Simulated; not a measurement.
**Abstraction of F: SiH2(CH3)F + SiH3(SiH2) → SiH2(CH3) + SiH2(SiH3)F**

Species: SiH2(CH3)F, singlet; SiH3(SiH2), doublet; SiH2(CH3), doublet; SiH2(SiH3)F, singlet. A radical takes F: the energy is the difference in strength between two Si–F bonds in different surroundings.

Shapes, held fixed at every level: PBE0-D4/def2-TZVP. Programs: an electronic-structure code. The zero-point and thermal change to 298 K, harmonic and unscaled (PBE0-D4/def2-TZVP), is -0.2 kJ/mol.

| level | kind | ΔH(298 K) (kJ/mol) | less CCSD(T)/CBS estimate | core time (sum over the molecules) |
| --- | --- | --- | --- | --- |
| SPW92/def2-TZVPP | LDA | +34.5 | -1.6 | 11 s |
| r2SCAN-D4/def2-TZVPP | meta-GGA | +36.1 | 0.0 | 44 s |
| B3LYP-D4/def2-TZVPP | global hybrid | +33.5 | -2.6 | 28 s |
| r2SCAN0-D4/def2-TZVPP | global hybrid | +37.0 | +0.9 | 43 s |
| wB97M-V/def2-TZVPP | range-separated hybrid | +37.0 | +0.9 | 87 s |
| B2PLYP/def2-TZVPP | double hybrid | +34.5 | -1.6 | 35 s |
| CCSD(T)/def2-TZVPP | coupled cluster or CI | +36.5 | +0.4 | 4.2 min |
| CCSD(T)/CBS estimate | coupled cluster or CI | +36.1 | 0.0 | 5.9 min |

The highest level, CCSD(T)/CBS estimate, gives ΔH(298 K) = +36.1 kJ/mol; the levels span +33.5 to +37.0. The column of differences is taken from that level and isn't an error. No measured value is set beside it here. Open shells run unrestricted unless RO is named. The CBS estimate extrapolates MP2 from def2-TZVPP and def2-QZVPP and adds CCSD(T) − MP2 in the triple-zeta set, cores frozen. Core time is wall time times threads, on shared x86 and Arm servers, and rough.

Time and hardware: 32 of the runs behind this (inputs of 7 to 8 atoms) needed 0.9 to 85 s of wall time each (median 5.5 s), on 2 threads of AMD EPYC 7R13 (where recorded), plus one NVIDIA H100 GPU for one of the runs. Of these: B3LYP-D4/def2-TZVPP single point (4 runs), 2 to 5.5 s each on 2 threads; PBE0-D4/def2-TZVP vibrational analysis (4 runs), 40 to 85 s each on 2 threads. This isn't a like-for-like benchmark. Some hosts and some GPUs were shared with other jobs. The program was a development build.
